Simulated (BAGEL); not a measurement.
**PBE0/6-31G(d) (density fitting with cc-pvqz-jkfit, spherical functions) run of C3H6O (cyclopropanol)**

Aim: the energy change on altering one bond length of C3H6O (cyclopropanol) at PBE0/6-31G* (density fitting with cc-pvqz-jkfit, spherical functions), from 2 runs. 

The results are computed with BAGEL 1.2.2.

4 further runs of the same task are left out: 3 that didn't finish, 1 set aside as unsound or not needed. Runs told in other sessions of the task aren't counted.

### 1 The system as given

C3H6O has 10 atoms, charge 0, and is taken as a singlet. As SMILES, `OC1CC1`. The coordinates come from a PBE0-D4/def2-TZVP relaxation. This is one conformer, not always the lowest.

Bond lengths: O1–C2 1.393 Å, C2–C3 1.496 Å, C2–C4 1.484 Å, C3–C4 1.506 Å, O1–H5 0.961 Å, C2–H6 1.088 Å, C3–H7 1.083 Å, C3–H8 1.083 Å, C4–H9 1.082 Å, C4–H10 1.083 Å. Some angles: O1–C2–C3 119.4°, O1–C2–C4 116.1°, C3–C2–C4 60.7°, C2–C3–C4 59.2°, C2–C4–C3 60.0°, O1–C2–H6 114.9°, C3–C2–H6 117.6°, C4–C2–H6 117.5°, C2–O1–H5 108.1°, C2–C3–H7 118.7°.

### 2 The energy at PBE0/6-31G(d) (density fitting with cc-pvqz-jkfit, spherical functions)

Contents of job.json:

```json
{ "bagel" : [

{
  "title" : "molecule",
  "basis" : "6-31gs.json",
  "df_basis" : "cc-pvqz-jkfit",
  "angstrom" : "true",
  "geometry" : [
    { "atom" : "O", "xyz" : [   -0.629730,    1.024550,   -1.228680 ] },
    { "atom" : "C", "xyz" : [   -0.551460,    0.357980,   -0.008220 ] },
    { "atom" : "C", "xyz" : [    0.184610,   -0.941840,    0.071850 ] },
    { "atom" : "C", "xyz" : [    0.787530,    0.320620,    0.629880 ] },
    { "atom" : "H", "xyz" : [   -1.263000,    0.560590,   -1.782990 ] },
    { "atom" : "H", "xyz" : [   -1.414620,    0.488780,    0.641340 ] },
    { "atom" : "H", "xyz" : [   -0.170770,   -1.699780,    0.759090 ] },
    { "atom" : "H", "xyz" : [    0.608360,   -1.318730,   -0.850920 ] },
    { "atom" : "H", "xyz" : [    0.854450,    0.438620,    1.703810 ] },
    { "atom" : "H", "xyz" : [    1.594630,    0.769200,    0.064850 ] }
  ]
},
{
  "title" : "ks",
  "xc_func" : "pbe0"
},
{
  "title" : "print",
  "file" : "orbitals.molden",
  "orbitals" : "true"
}

]}
```

The basis set 6-31G* is read from a file made from the Basis Set Exchange's data (not shown).

Started as:

```bash
$ BAGEL_NUM_THREADS=1 BAGEL job.json > job.out
```

Standard output:

```text
* using 1 threads per process

  ===============================================================
  ===============================================================

  *** Geometry ***

  { "atom" : "O", "xyz" : [     -1.190017,      1.936119,     -2.321869 ] },
  { "atom" : "C", "xyz" : [     -1.042108,      0.676484,     -0.015534 ] },
  { "atom" : "C", "xyz" : [      0.348862,     -1.779820,      0.135777 ] },
  { "atom" : "C", "xyz" : [      1.488216,      0.605884,      1.190301 ] },
  { "atom" : "H", "xyz" : [     -2.386724,      1.059362,     -3.369363 ] },
  { "atom" : "H", "xyz" : [     -2.673244,      0.923660,      1.211957 ] },
  { "atom" : "H", "xyz" : [     -0.322709,     -3.212119,      1.434472 ] },
  { "atom" : "H", "xyz" : [      1.149634,     -2.492039,     -1.608006 ] },
  { "atom" : "H", "xyz" : [      1.614676,      0.828872,      3.219734 ] },
  { "atom" : "H", "xyz" : [      3.013414,      1.453577,      0.122549 ] },

  Number of auxiliary basis functions:      730

  Since a DF basis is specified, we compute 2- and 3-index integrals:
    o Being stored without compression. Storage requirement is 0.027 GB

  Number of basis functions:       68
  Number of electrons      :       32

    * METHOD: MOLECULE                             0.57

  *** Kohn-Sham DFT ***

    * Removing 19868 points whose weight is below 1.00e-10
    * Grid points: 129192

  === Nuclear Repulsion ===
   124.8954504977

       - DIIS with orbital gradients will be used.

  === KS iteration (pbe0 / 6-31gs.json) ===
      0       -163.79695866          0.17744833           0.34
      1       -152.39849955          0.14577681           0.32
      2       -135.37687337          0.22084675           0.32
      3       -179.46743042          0.17566477           0.32
      4       -186.25751364          0.11915240           0.32
      5       -189.66079745          0.10136204           0.32
      6       -190.27260706          0.09239188           0.33
      7       -177.03204608          0.15332531           0.33
      8       -191.31910294          0.06585589           0.33
      9       -192.78392288          0.01619966           0.33
     10       -192.85049033          0.00907403           0.33
     11       -192.87362786          0.00355226           0.33
     12       -192.87701552          0.00125260           0.33
     13       -192.87747307          0.00052405           0.33
     14       -192.87755935          0.00007149           0.33
     15       -192.87756030          0.00004601           0.33
     16       -192.87756090          0.00000964           0.33
     17       -192.87756092          0.00000339           0.33
     18       -192.87756092          0.00000197           0.33
     19       -192.87756092          0.00000037           0.32
     20       -192.87756092          0.00000018           0.33
     21       -192.87756092          0.00000003           0.33
     22       -192.87756092          0.00000001           0.33
    * SCF iteration converged.

    * Permanent dipole moment:
           (    0.336615,     0.504545,    -0.049152) a.u.

    * METHOD: KS                                   8.23

    * METHOD: PRINT                                0.01

  ===============================================================
```

Run time: 9 s. Hardware: 1 thread of Arm Neoverse V1, shared host; peak memory 0.42 GiB.

### 3 The distorted shape, same level

Contents of input.json:

```json
{ "bagel": [

{
  "title": "molecule",
  "basis": "6-31gs.json",
  "df_basis": "cc-pvqz-jkfit",
  "angstrom": "true",
  "geometry": [
    { "atom": "O", "xyz": [   -0.500239,    1.004927,   -1.326127 ] },
    { "atom": "C", "xyz": [   -0.421969,    0.338357,   -0.105667 ] },
    { "atom": "C", "xyz": [    0.314101,   -0.961463,   -0.025597 ] },
    { "atom": "C", "xyz": [    0.917021,    0.300997,    0.532433 ] },
    { "atom": "H", "xyz": [   -1.133509,    0.540967,   -1.880437 ] },
    { "atom": "H", "xyz": [   -1.414620,    0.488780,    0.641340 ] },
    { "atom": "H", "xyz": [   -0.041279,   -1.719403,    0.661643 ] },
    { "atom": "H", "xyz": [    0.737851,   -1.338353,   -0.948367 ] },
    { "atom": "H", "xyz": [    0.983941,    0.418997,    1.606363 ] },
    { "atom": "H", "xyz": [    1.724121,    0.749577,   -0.032597 ] }
  ]
},
{
  "title": "ks",
  "xc_func": "pbe0"
},
{
  "title": "print",
  "file": "orbitals.molden",
  "orbitals": "true"
}

]}
```

The basis set 6-31G* is read from a file made from the Basis Set Exchange's data (not shown).

Started as:

```bash
$ BAGEL_NUM_THREADS=1 BAGEL input.json > input.out
```

Standard output:

```text
* using 1 threads per process

  ===============================================================
  ===============================================================

  *** Geometry ***

  { "atom" : "O", "xyz" : [     -0.945315,      1.899037,     -2.506017 ] },
  { "atom" : "C", "xyz" : [     -0.797406,      0.639402,     -0.199682 ] },
  { "atom" : "C", "xyz" : [      0.593565,     -1.816902,     -0.048371 ] },
  { "atom" : "C", "xyz" : [      1.732919,      0.568802,      1.006153 ] },
  { "atom" : "H", "xyz" : [     -2.142022,      1.022279,     -3.553511 ] },
  { "atom" : "H", "xyz" : [     -2.673244,      0.923660,      1.211957 ] },
  { "atom" : "H", "xyz" : [     -0.078006,     -3.249201,      1.250324 ] },
  { "atom" : "H", "xyz" : [      1.394336,     -2.529121,     -1.792154 ] },
  { "atom" : "H", "xyz" : [      1.859379,      0.791790,      3.035586 ] },
  { "atom" : "H", "xyz" : [      3.258116,      1.416495,     -0.061599 ] },

  Number of auxiliary basis functions:      730

  Since a DF basis is specified, we compute 2- and 3-index integrals:
    o Being stored without compression. Storage requirement is 0.027 GB

  Number of basis functions:       68
  Number of electrons      :       32

    * METHOD: MOLECULE                             0.58

  *** Kohn-Sham DFT ***

    * Removing 19643 points whose weight is below 1.00e-10
    * Grid points: 129417

  === Nuclear Repulsion ===
   124.1947971371

       - DIIS with orbital gradients will be used.

  === KS iteration (pbe0 / 6-31gs.json) ===
      0       -163.56873277          0.17637508           0.35
      1       -153.42286364          0.13809502           0.33
      2       -134.84811219          0.22134766           0.33
      3       -177.87253258          0.18160127           0.33
      4       -183.40597053          0.14593317           0.33
      5       -184.78920010          0.14049534           0.33
      6       -185.16314931          0.13760751           0.33
      7       -153.57047400          0.18232166           0.34
      8       -184.74915120          0.12789055           0.33
      9       -192.30159857          0.04417774           0.32
     10       -192.62463882          0.02586501           0.33
     11       -192.79938327          0.01342113           0.33
     12       -192.83939217          0.00873858           0.33
     13       -192.86502605          0.00172964           0.32
     14       -192.86582834          0.00061704           0.33
     15       -192.86591824          0.00019859           0.33
     16       -192.86592873          0.00006188           0.33
     17       -192.86592978          0.00000982           0.32
     18       -192.86592981          0.00000297           0.33
     19       -192.86592981          0.00000121           0.33
     20       -192.86592982          0.00000022           0.33
     21       -192.86592982          0.00000004           0.33
     22       -192.86592982          0.00000002           0.33
     23       -192.86592982          0.00000001           0.32
    * SCF iteration converged.

    * Permanent dipole moment:
           (    0.274912,     0.516609,    -0.005545) a.u.

    * METHOD: KS                                   8.61

    * METHOD: PRINT                                0.01

  ===============================================================
```

Wall time 9.3 s (1 thread of Arm Neoverse V1, shared host); peak memory 0.42 GiB.

### 4 Results

At PBE0/6-31G* (density fitting with cc-pvqz-jkfit, spherical functions):

| quantity | value |
| --- | --- |
| first shape: total energy | -192.87756 Eh |
| first shape: dipole moment | 1.55 D |
| first shape: HOMO energy | -7.22 eV |
| first shape: LUMO energy | 2.71 eV |
| first shape: HOMO–LUMO gap | 9.93 eV |
| distorted shape: total energy | -192.86593 Eh |
| distorted shape: dipole moment | 1.49 D |
| distorted shape: HOMO energy | -7.22 eV |
| distorted shape: LUMO energy | 2.45 eV |
| distorted shape: HOMO–LUMO gap | 9.67 eV |
| energy change with the C2–H6 bond stretched from 1.088 to 1.251 Å | 0.316 eV |

With the C2–H6 bond stretched from 1.088 to 1.251 Å the energy rises by 0.32 eV (7.3 kcal/mol). The first shape isn't relaxed at this level, so the change isn't measured from a minimum.
